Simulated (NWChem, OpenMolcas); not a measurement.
# Predicting a hybrid from its neighbours: C2HF3

C2HF3 has 6 atoms, charge 0, and is taken as a singlet. As SMILES, `FC=C(F)F`. Geometry: relaxed at PBE0-D4/def2-TZVP.

The dipole moment y, in D, basis def2-SVPD; a is the functional's share of exact exchange. Programs: NWChem 7.3.0, OpenMolcas 26.06.

```
functional     program     a  y (D)
      BLYP  OpenMolcas     0   1.19
    revPBE  OpenMolcas     0   1.14
     B3LYP      NWChem   0.2   1.29
      PBE0  OpenMolcas  0.25      ?
     BHLYP  OpenMolcas   0.5   1.41
```

Q: Fit y = c + s·a to the known rows and predict PBE0.

A: 
1. Means of the 4 rows: a = 0.1750, y = 1.257.
2. Σ(Δa)² = 0.1675, Σ(Δa·Δy) = 0.08275, so the slope is 0.08275/0.1675 = 0.49403.
3. Intercept: 1.257 − (0.49403) × 0.1750 = 1.171. The largest residual of the fit is 0.031.
4. PBE0: 1.171 + (0.49403) × 0.25 = 1.29 D.

The run gave 1.28 D, so the prediction is off by +0.01 D, within the largest residual. More exact exchange makes the molecule more polar here. The rows mix families of semi-local functionals, which the line can't see. The measured value is 1.40 D (NIST CCCBDB; in doubt: newer work gives another value); in this basis the line meets it at a = 0.46.

Wall times with 6 atoms in the input: NWChem, 21 s on one thread of Intel Xeon 6975P-C (Granite Rapids). The hosts were shared, so the times are rough.
